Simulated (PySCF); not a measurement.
Bonds broken one at a time in the series HO-X. All species are isolated molecules in the gas phase. One relaxed conformer stands for each flexible species; it need not be the lowest. Strings in code marks are SMILES.

All values below come from PySCF 2.14.0 with PBE-D3(BJ)/def2-TZVP // B3LYP-D3(BJ)/def2-TZVP. 

```
species                                               dipole moment (D)  highest occupied spin orbital (eV)
----------------------------------------------------  -----------------  ----------------------------------
radical fragment (`[CH3]`)                                         0.00                               -5.38
radical fragment (`[OH]`)                                          1.73                               -7.16
whole molecule (`OCC` (C–C–O–H torsion 59°))                          –                                   –
radical fragment (`C[CH]O` (C–C–O–H torsion 177°))                    –                               -3.39
radical fragment (`C[C](C)O` (C–C–O–H torsion 175°))                  –                               -3.23
radical fragment (`C[C](C)C`)                                      0.22                               -3.72
radical fragment (`[C]#N`)                                         1.14                               -9.41
radical fragment (`C[O]`)                                          2.10                               -5.93
radical fragment (`CO[C]=O` (C–O–C–O torsion 0°))                     –                               -5.24
radical fragment (`C[Si](C)C`)                                     0.71                               -4.14
whole molecule (`OS` (H–O–S–H torsion 91°))                           –                                   –
radical fragment (`[SH]`)                                          0.87                               -6.12
```
